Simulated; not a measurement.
Input (B3LYP-D3(BJ)/def2-TZVP):

Input:
```yaml
crystal:
  periodic: [false, false, false]
  atoms:
    - {symbol: C, position_ang: [-0.03589080, 0.17374075, 1.81430622]}
    - {symbol: C, position_ang: [-0.02073632, 0.06863020, 0.48448928]}
    - {symbol: H, position_ang: [-0.03862058, -0.87035300, 2.28928110]}
    - {symbol: C, position_ang: [-0.01417625, 1.31720520, -0.37888012]}
    - {symbol: H, position_ang: [-0.02260117, 2.20851690, 0.24885499]}
    - {symbol: H, position_ang: [0.87573228, 1.36373810, -1.02622551]}
    - {symbol: H, position_ang: [-0.89042022, 1.36021658, -1.04481829]}
    - {symbol: C, position_ang: [-0.00759517, -1.19050178, -0.40829602]}
    - {symbol: H, position_ang: [-0.01223668, -2.09710723, 0.20303365]}
    - {symbol: H, position_ang: [-0.88497613, -1.23030134, -1.07345905]}
    - {symbol: H, position_ang: [0.88453280, -1.22616328, -1.05386114]}
basis:
  gaussian:
    orbitals: def2-TZVP
hamiltonian:
  xc: b3lyp
  dispersion: d3bj
total_charge: -1
relax: {f_tol: 0.002, max_steps: 150}
```

End of the output:

```
the calculation of the forces begins
reference -4261.88760148 eV, -156.6214805434 hartree; 16, 16 occupied and 150, 150 virtual orbitals, 1028 factors
Total energy: -4262.21626952 eV, -156.6335588709 hartree
Atom 0 at    -0.035614     0.147246     1.818331 Å, force     0.000044     0.000065     0.000101 eV/Å
Atom 1 at    -0.020551     0.075204     0.471651 Å, force    -0.000099    -0.000341     0.000048 eV/Å
Atom 2 at    -0.037608    -0.894119     2.225572 Å, force    -0.000021     0.000017     0.000022 eV/Å
Atom 3 at    -0.014088     1.329818    -0.385630 Å, force     0.000017     0.000183    -0.000153 eV/Å
Atom 4 at    -0.023276     2.206439     0.263498 Å, force    -0.000016    -0.000109     0.000026 eV/Å
Atom 5 at     0.872417     1.388165    -1.040559 Å, force     0.000031     0.000049    -0.000042 eV/Å
Atom 6 at    -0.886252     1.384051    -1.059885 Å, force     0.000016    -0.000048     0.000012 eV/Å
Atom 7 at    -0.008054    -1.188091    -0.384023 Å, force     0.000026     0.000192    -0.000024 eV/Å
Atom 8 at    -0.012897    -2.079139     0.247719 Å, force    -0.000001     0.000000    -0.000004 eV/Å
Atom 9 at    -0.878532    -1.248094    -1.060840 Å, force     0.000006     0.000024     0.000029 eV/Å
Atom 10 at     0.877466    -1.243860    -1.041408 Å, force    -0.000003    -0.000033    -0.000014 eV/Å
Dipole moment:     0.012928    -0.286678    -1.106897 e Å
```
